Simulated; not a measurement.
Relaxed structures of C$_{3}$H$_{4}$N (charge -1), singlet (PBE0-D4/def2-TZVPD; forces vanish, vibrations not checked; lower isomers may exist, and structures with a doubtful reference or unclear bonds are left out; Å). Program: an electronic-structure code. Basis: def2-TZVPPD. Cores are frozen in the correlated methods.

Rank them by CCSD(T) energy, lowest first, and give each one's height above the lowest. Links in brackets join atoms within 1.22 times the sum of their covalent radii (1.1 for two metals). (An estimate is asked for; the value comes from the calculation.)
A.
C₃H₄N ([CH][N][CH][CH2]), total charge -1
```
8
angstrom
C 0.0435 1.7371 -0.7661
N -0.0029 0.4666 -1.0068
C -0.4070 -0.4925 -0.1264
C 0.1899 -0.8427 1.0310
H 0.5445 2.2088 -1.6599
H -1.2576 -1.0893 -0.4704
H -0.1570 -1.6996 1.5990
H 1.0465 -0.2884 1.3996
```
B.
C₃H₄N ([C][N][CH][CH3]), total charge -1
```
8
angstrom
C -0.0580 1.7801 -0.9286
N -0.1721 0.6521 -0.6150
C -0.2223 -0.6736 -0.2506
C 0.1377 -0.8928 1.1961
H -0.4677 -0.3170 1.9353
H -1.1931 -1.0997 -0.5193
H 0.0257 -1.9537 1.4489
H 1.1849 -0.6307 1.3979
```
C.
C₃H₄N ([CH2][CH][C][NH]), total charge -1
```
8
angstrom
C 0.1307 0.5033 -1.0068
N -0.0512 1.7732 -0.9001
C -0.3661 -0.4561 -0.0723
C 0.1794 -0.8934 1.0924
H 0.4218 2.2370 -1.6804
H -1.2326 -1.0063 -0.4535
H -0.2011 -1.7732 1.6025
H 1.0711 -0.4296 1.5038
```

By the calculation: B (0.0 kJ/mol), C (31.0 kJ/mol), A (63.1 kJ/mol). Heights count from the lowest.

No T1 diagnostic of these runs exceeds 0.020. The highest PBE0 orbital of the anion lies well above zero, so the extra electron may be unbound in the gas phase.

For scale, one of the runs: CCSD(T)/def2-TZVPPD, 216 basis functions, launched by `dft run in.yaml --threads 2 --pin off --events-out ev --progress --plain --max-ram 4352MiB`. Hardware: 2 CPU threads of an Arm Neoverse V1, shared host. Wall time 2 min; peak host memory 3.3 GiB.
